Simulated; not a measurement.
Job for the program: R-B3LYP/def2-TZVPPD on C2H2 (SMILES C#C) with ghost functions, monomers drawn apart or pushed together. Files ending in .json are basis or fitting sets from the Basis Set Exchange.

Input:
```yaml
crystal:
  periodic: [false, false, false]
  atoms:
    - {symbol: C, position_ang: [-0.14618371, -0.07036537, 0.10699176]}
    - {symbol: C, position_ang: [-1.21301724, -0.45623640, 0.49119218]}
    - {symbol: H, position_ang: [0.79929858, 0.27475184, -0.23652687]}
    - {symbol: H, position_ang: [-2.16260394, -0.79545715, 0.82920939]}
basis:
  gaussian:
    orbitals: def2-TZVPPD.json
    ghost_atoms:
      - {symbol: O, position_ang: [0.71751148, -0.92466979, 3.53508326]}
      - {symbol: Si, position_ang: [0.53169456, 0.45446509, 4.41891787]}
      - {symbol: H, position_ang: [0.38835925, -0.90718679, 2.62805244]}
      - {symbol: H, position_ang: [1.24226722, 1.60526654, 3.80515516]}
      - {symbol: H, position_ang: [1.10473244, 0.17358529, 5.75107761]}
      - {symbol: H, position_ang: [-0.89775273, 0.83144760, 4.56232934]}
hamiltonian:
  xc: {name: B3LYP}
scf: {lower_state_search: off}
```

The head of its log:

```
WARN dft: RAYON_NUM_THREADS=1 ignored (pool sized by the plan → 1); use --threads N
Functional definition: B3LYP
these checks for a lower state are left out or cut short: stability, starts, cluster_reference, orbital_swaps, neighbouring_geometries, increment
integrals: 0.17 GiB planned
1158 factors; their error is unknown
mean field: 1.41 GiB planned
mean field evaluation 1: about -2100.4888 eV, gradient 4.4e1 eV
mean field evaluation 2: about -2099.1332 eV, gradient 4.8e1 eV
```

**Question.** Predict the final total energy.

**Answer.** -77.3658 hartree.
